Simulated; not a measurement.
A nudged elastic band was laid between two geometries of AlBH6Si (9 atoms, charge 0, multiplicity 1).

Computed with an electronic-structure code, RKS PBE0-D4/6-31G*.

| Item | Value |
| --- | --- |
| movable images | 7 |
| climbing image | yes |
| spring | 5.0 eV/Å² |
| optimiser | quadratic models (default) |
| start path | through a guess of the saddle point |
| force threshold | 0.05 eV/Å |
| iteration limit | 60 |
| end points | relaxed |

Image 0:

```xyz
9
Properties=species:S:1:pos:R:3
B -1.207 1.052 -1.588
Al 0.258 0.887 -0.069
Si 0.685 -1.214 1.148
H -0.969 0.820 -2.744
H -2.347 1.366 -1.368
H 1.169 2.141 0.336
H 2.030 -1.762 0.789
H -0.309 -2.294 0.868
H 0.690 -0.996 2.627
```

Image 8:

```xyz
9
Properties=species:S:1:pos:R:3
B -1.354 1.181 -1.349
Al 0.469 0.715 -0.382
Si 0.683 -1.198 1.157
H -1.662 0.709 -2.412
H -2.178 1.918 -0.875
H 1.792 1.582 -0.636
H 1.337 -0.804 2.442
H 1.536 -2.268 0.549
H -0.623 -1.835 1.507
```

Question: What changes between the two ends?

Answer: No bond is made or broken. The dihedral H6–Al2–Si3–H9 goes from 51 to 171°. The two ends are copies of one structure, up to a mirror image or an exchange of like atoms.

Question: What energy profile does the band end with?

Answer: It converged. The highest image is number 4 of 0 to 8, 19.5 kJ/mol above the ends, which have the same energy within 2 meV. A vibrational analysis at the climbing image gives one clearly imaginary mode, 252i cm⁻¹: a first-order saddle point.

| image | path coordinate (Å) | energy (kJ/mol) | dihedral H6–Al2–Si3–H9 (°) |
| --- | --- | --- | --- |
| 0 | 0.00 | 0.0 | 51 |
| 1 | 1.08 | 0.1 | 81 |
| 2 | 2.16 | 0.6 | 114 |
| 3 | 3.24 | 8.4 | 112 |
| 4 | 4.32 | 19.5 | 102 |
| 5 | 5.29 | 9.9 | 111 |
| 6 | 6.27 | 0.5 | 114 |
| 7 | 7.25 | 0.3 | 144 |
| 8 | 8.23 | 0.0 | 171 |

Question: What is the geometry of the highest image?

Answer: 
```xyz
9
Properties=species:S:1:pos:R:3:forces:R:3
B -1.346 1.102 -1.457 0.01 0.01 0.01
Al 0.385 0.849 -0.170 -0.01 0.00 0.00
Si 0.763 -1.228 1.096 0.00 0.00 0.00
H -2.164 0.237 -1.618 -0.01 0.00 0.00
H -1.552 2.122 -2.057 0.00 -0.01 0.00
H 1.450 2.032 0.010 0.00 0.00 0.00
H 2.160 -1.395 1.602 0.00 0.00 0.00
H 0.437 -2.449 0.296 0.00 0.00 0.00
H -0.133 -1.270 2.297 0.00 0.00 0.00
```

Question: What are the harmonic wavenumbers there?

Answer: 252i, 18, 116, 286, 373, 407, 451, 537, 577, 689, 820, 867, 937, 942, 1179, 1897, 2204, 2221, 2233, 2598, 2681 cm⁻¹.

Time of the run: 5.2 min on 1 thread of Arm Neoverse V2, on a shared host, peak memory 0.12 GiB.
